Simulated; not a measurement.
The input, for the program:

```yaml
crystal:
  periodic: [false, false, false]
  atoms:
    - {symbol: Ta, position_ang: [0.000000, 0.000000, 0.000000]}
    - {symbol: O, position_ang: [0.000000, 0.000000, 1.683400]}
basis:
  gaussian: {orbitals: def2-SVP}
total_charge: 1
magnetization: {spin_polarized: true, initial_magnetization: 2}
correlation: {method: mp2, electrons: outside_noble_gas}
accuracy: high
output: {forces: true}
```

```sh
$ dft run in.yaml --threads 1 --pin off --events-out ev --progress --plain --max-ram 2393MiB
```

The program prints:

```
876 factors; integrals over basis functions are off by at most 3.6e-9 eV
mean field evaluation 1: about -3543.9588 eV, gradient 6.4e1 eV
mean field evaluation 2: about -3544.0614 eV, gradient 6.4e1 eV
mean field evaluation 4: about -3561.4342 eV, gradient 5.9e0 eV
mean field evaluation 8: about -3561.7692 eV, gradient 8.4e-1 eV
mean field evaluation 16: about -3561.8382 eV, gradient 1.4e-3 eV
mean field evaluation 32: about -3560.2983 eV, gradient 6.0e0 eV
mean field evaluation 64: about -3560.7079 eV, gradient 1.0e1 eV
mean field evaluation 96: about -3561.8382 eV, gradient 1.7e-7 eV
mean field evaluation 128: about -3561.8391 eV, gradient 5.8e-1 eV
mean field evaluation 160: about -3552.8001 eV, gradient 3.4e1 eV
mean field evaluation 192: about -3561.6044 eV, gradient 1.6e0 eV
mean field -3561.83816917 eV, -130.8951384165 hartree, gradient 2.4e-8 eV, S^2 2.122630; 5 other end points of the search recorded, 0 dependent functions left out
5 core orbitals not correlated: weight in the atoms' cores, before any rotation towards them, 0.954 or more for the frozen orbitals, at most 0.039 for the correlated occupied ones
reference -3561.83816917 eV, -130.8951384165 hartree; 6, 4 occupied and 35, 37 virtual orbitals, 876 factors
second order -7.95561364 eV of doubles, -0.00000000 eV of singles
the calculation of the forces begins
Total energy: -3569.79378282 eV, -131.1875018254 hartree
Atom 0 at     0.000000     0.000000     0.000000 Å, force    -0.000000    -0.000000     2.318033 eV/Å
Atom 1 at     0.000000     0.000000     1.683400 Å, force     0.000000     0.000000    -2.318033 eV/Å
Dipole moment:    -0.000000     0.000000    -0.949631 e Å
```

Forces (eV/Å):
```
Ta   0.000  0.000  2.318
O    0.000  0.000 -2.318
```

Ran on 1 thread of Intel Xeon 6975P-C, shared host: 1.8 s wall, 0.15 GiB peak host memory.
